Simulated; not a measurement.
Energy of hcp La (model structure) less that of double-hcp La, by level of theory

No measured value is used here.

```json
[
 {"level (code)": "LDA", "value (meV/atom)": "…"},
 {"level (code)": "PBE", "value (meV/atom)": "28"},
 {"level (code)": "PBEsol", "value (meV/atom)": "36"},
 {"level (code)": "r²SCAN", "value (meV/atom)": "29"},
 {"level (code)": "HSE06", "value (meV/atom)": "43"},
 {"level (code)": "PBE0", "value (meV/atom)": "…"}
]
```

Question: Some entries are withheld; supply them.

Answer: 
- LDA, value (meV/atom): 40
- PBE0, value (meV/atom): 59

HSE06, PBE0: hybrids on metals are sensitive to the k mesh and can open a false gap. Values are at the level's own equilibrium cell; PBE0 at the r²SCAN cell. The program's density-functional and Hartree–Fock values are scalar-relativistic unless marked +SOC, with PAW data made under PBE.

A model structure was made by putting elements into a prototype or built by hand; it is no filed structure, need not be a known phase, and can be a saddle point held by its symmetry.
